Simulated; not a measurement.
We consider fluorite CeO2, described by PBE (PAW).

Settings: plane-wave cutoff 520 eV, 8×8×8 k mesh, perturbation theory, force constants from a 4×4×4 q mesh, no spin polarisation, scalar-relativistic PAW data made under PBE.

Quasi-harmonic results against temperature at zero pressure (zero-point motion included, B isothermal):

```
T (K)   a (Å)  linear α (10⁻⁶/K)  B (GPa)  C_P (J/K per mol of atoms)  Grüneisen γ
-----  ------  -----------------  -------  --------------------------  -----------
100    5.4787               6.71    167.3                        9.85         2.84
200    5.4839              11.51    162.3                       18.12         2.60
500    5.5080              17.17    141.0                       25.05         2.59
700    5.5291              21.43    121.6                       27.19         2.74
800    5.5419              24.72    109.6                       28.51         2.85
900    5.5568              29.69     95.6                       30.40         2.99
```

The crystal is taken as a harmonic solid at every temperature: melting, phase changes and anharmonicity beyond the change of volume are not seen. The ever steeper rise of α and fall of B in the hottest rows are the quasi-harmonic approximation running away as the lattice expands and softens; they should not be read as the behaviour of real CeO2.

The program is a first-principles code.
